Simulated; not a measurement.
# [C3H5O2]− (SMILES CCC(=O)[O-]) at HF/3-21G

Aim: the vertical singlet–triplet gap of [C3H5O2]− at HF/3-21G, from 2 runs. 

Program for the calculation: unnamed code.

2 further runs of the same task are left out: 2 set aside as unsound or not needed. Runs told in other sessions of the task aren't counted.

## (1) The structure to begin with

[C3H5O2]−: 10 atoms, total charge -1, spin state singlet. As SMILES, `CCC(=O)[O-]`. The coordinates come from a PBE0-D4/def2-TZVPD relaxation. This is one conformer, not always the lowest.

Bond lengths: C1–C2 1.517 Å, C2–C3 1.555 Å, C3–O4 1.249 Å, C3–O5 1.249 Å, C1–H6 1.093 Å, C1–H7 1.093 Å, C1–H8 1.098 Å, C2–H9 1.096 Å, C2–H10 1.097 Å. Some angles: C1–C2–C3 115.2°, C2–C3–O4 114.6°, C2–C3–O5 116.6°, O4–C3–O5 128.8°, C1–C2–H9 110.8°, C1–C2–H10 110.8°, C3–C2–H9 107.1°, C3–C2–H10 107.0°, C2–C1–H6 110.6°, C2–C1–H7 110.6°.

## (2) A single-point energy at HF/3-21G

input.yaml reads:

```yaml
crystal:
  periodic: [false, false, false]
  atoms:
    - symbol: C
      position_ang: [-0.904030, -0.503750, 0.589360]
    - symbol: C
      position_ang: [0.519110, -0.187250, 0.169870]
    - symbol: C
      position_ang: [0.655660, 0.868570, -0.963710]
    - symbol: O
      position_ang: [1.832250, 1.125230, -1.295700]
    - symbol: O
      position_ang: [-0.407240, 1.342050, -1.417300]
    - symbol: H
      position_ang: [-1.412780, 0.398650, 0.936860]
    - symbol: H
      position_ang: [-1.482320, -0.874440, -0.260340]
    - symbol: H
      position_ang: [-0.938970, -1.254600, 1.390110]
    - symbol: H
      position_ang: [1.103910, 0.178550, 1.022160]
    - symbol: H
      position_ang: [1.034400, -1.093030, -0.171310]
basis:
  gaussian: {orbitals: 3-21G.json}
output: {orbitals: {seedname: orbitals}}
hamiltonian: {xc: hf}
total_charge: -1
accuracy: high
```

The basis set 3-21G is read from a file made from the Basis Set Exchange's data (not shown).

Started as:

```console
$ dft run input.yaml --threads 1 --pin off --max-ram 3480MiB --events-out events.jsonl --progress --plain --runs-dir runs
```

Standard output:

```text
Warning: RAYON_NUM_THREADS=1 ignored (pool sized by the plan → 1); use --threads N
Functional definition: HF
  name "HF"
  exchange = exact_x
  correlation = 0
1303 factors; integrals over basis functions are off by at most 1.1e-8 eV
mean field evaluation 1: about -7200.4974 eV, gradient 3.9e1 eV
mean field evaluation 2: about -7200.9286 eV, gradient 4.0e1 eV
mean field evaluation 4: about -7204.3727 eV, gradient 2.5e0 eV
mean field evaluation 8: about -7204.4089 eV, gradient 1.7e-1 eV
mean field evaluation 16: about -7204.4091 eV, gradient 2.2e-8 eV
mean field -7204.40911007 eV, -264.7571514712 hartree, gradient 2.2e-8 eV, S^2 0.000000; 0 other end points of the search recorded, 0 dependent functions left out
reference -7204.40911007 eV, -264.7571514712 hartree; 20, 20 occupied and 35, 35 virtual orbitals, 1303 factors
Total energy: -7204.40911007 eV, -264.7571514712 hartree
```

Run time: 0.58 s. Hardware: 1 thread of Arm Neoverse V2, shared host; peak memory 0.12 GiB.

## (3) The triplet, same level

input.yaml reads:

```yaml
crystal:
  periodic: [false, false, false]
  atoms:
    - {symbol: C, position_ang: [-0.904030, -0.503750, 0.589360]}
    - {symbol: C, position_ang: [0.519110, -0.187250, 0.169870]}
    - {symbol: C, position_ang: [0.655660, 0.868570, -0.963710]}
    - {symbol: O, position_ang: [1.832250, 1.125230, -1.295700]}
    - {symbol: O, position_ang: [-0.407240, 1.342050, -1.417300]}
    - {symbol: H, position_ang: [-1.412780, 0.398650, 0.936860]}
    - {symbol: H, position_ang: [-1.482320, -0.874440, -0.260340]}
    - {symbol: H, position_ang: [-0.938970, -1.254600, 1.390110]}
    - {symbol: H, position_ang: [1.103910, 0.178550, 1.022160]}
    - {symbol: H, position_ang: [1.034400, -1.093030, -0.171310]}
basis:
  gaussian: {orbitals: 3-21G.json}
total_charge: -1
magnetization: {spin_polarized: true, initial_magnetization: 2}
hamiltonian: {xc: hf}
accuracy: high
output: {orbitals: {seedname: orbitals}}
```

The basis set 3-21G is read from a file made from the Basis Set Exchange's data (not shown).

Started as:

```console
$ dft run input.yaml --threads 1 --pin off --max-ram 3480MiB --events-out events.jsonl --progress --plain --runs-dir runs
```

Standard output (excerpt; [...] marks lines left out):

```text
Warning: RAYON_NUM_THREADS=1 ignored (pool sized by the plan → 1); use --threads N
[... 2 set-up lines as earlier in the session ...]
[...]
1303 factors; integrals over basis functions are off by at most 1.1e-8 eV
[...]
mean field -7200.00159200 eV, -264.5951781697 hartree, gradient 4.2e-8 eV, S^2 2.015345; 2 other end points of the search recorded, 0 dependent functions left out
reference -7200.00159200 eV, -264.5951781697 hartree; 21, 19 occupied and 34, 36 virtual orbitals, 1303 factors
Total energy: -7200.00159200 eV, -264.5951781697 hartree
```

It took 3.6 s on 1 thread of Arm Neoverse V2, shared host; peak memory 0.16 GiB.

## (4) Results

Level: HF/3-21G.

```
                                                      quantity          value
                                         singlet: total energy  -264.75715 Eh
                                          singlet: HOMO energy       -3.56 eV
                                          singlet: LUMO energy       11.93 eV
singlet: HOMO–LUMO gap (to an unbound level, set by the basis)       15.48 eV
                                         triplet: total energy  -264.59518 Eh
                   triplet: HOMO energy (highest over α and β)        1.86 eV
                    triplet: LUMO energy (lowest over α and β)        9.18 eV
                                                 triplet: ⟨S²⟩          2.015
              vertical energy of the triplet above the singlet       4.408 eV
```

At this shape the triplet lies 4.41 eV (425 kJ/mol) above the singlet. For an anion a state so high probably lies above electron detachment. The HOMO (triplet) lies at positive energy, 1.86 eV: the electron is unbound at this level or held by a compact basis; values depend on the basis.
